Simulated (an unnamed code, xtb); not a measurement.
Species: C$_{2}$H, charge 0, multiplicity 2. It need not be the lowest isomer of its formula. 
Structure (B3LYP-D3(BJ)/def2-TZVP (unnamed code) minimum search):
```
C
C 1 1.2000
H 1 1.0642 2 180.00
```
Charge 0, spin multiplicity 2.

Harmonic wavenumbers from GFN2-xTB (xtb, at its own minimum), cm⁻¹: 397, 397, 2203, 3231.

Problem. Give the harmonic wavenumbers at B3LYP-D3(BJ)/def2-TZVP (unnamed code, finite differences of forces, unscaled).

Solution. 314, 314, 2095, 3453 cm⁻¹. Zero-point energy 8.8 kcal/mol.

Problem. From these and the geometry, give the ideal-gas thermochemistry at 298.15 K and 1 atm (rigid rotor, harmonic oscillator).

Solution. Point group C∞v, rotational symmetry number 1. Rotational constants 44.62, 44.62 GHz. S(trans) 35.59, S(rot) 11.80, S(vib) 2.68, S(elec, spin only) 1.38, S 51.4 cal/(mol K). H(298) - H(0) 2.58 kcal/mol; G - E(el) -3.9 kcal/mol.
